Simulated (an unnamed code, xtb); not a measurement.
Stretching the S1–H2 bond in SH (multiplicity 2 held). Energies count from the point at 1.347 Å.


R- and RO- levels are restricted; in cc, def2 and unpolarised 6-31G sets they are followed outwards from rest. Unrestricted levels (U-) break spin symmetry where that is lower. Levels need not reach the same state.

Cores are frozen in the correlated methods.

Programs: unnamed code; xtb for the GFN methods. Each number belongs to the level named beside it. The GFN methods have no spin term and hold the electronic entropy of 300 K.

Task: One of these levels gives 100.01 kcal/mol for the energy at R = 5.389 Å. Which one is it?
(A) U-MP2/cc-pV(D+d)Z
(B) RO-SCS-MP2/cc-pV(D+d)Z
(C) U-HF/cc-pV(D+d)Z
(D) GFN2-xTB

Result: D, GFN2-xTB. The others give 59.55 (U-HF/cc-pV(D+d)Z), 77.17 (U-MP2/cc-pV(D+d)Z), 50.84 (RO-SCS-MP2/cc-pV(D+d)Z)

Doubts at one or more of the structures used: a spin-contaminated determinant (U-HF/cc-pV(D+d)Z, U-MP2/cc-pV(D+d)Z); a restricted determinant that unrestricted orbitals would lower (RO-SCS-MP2/cc-pV(D+d)Z).
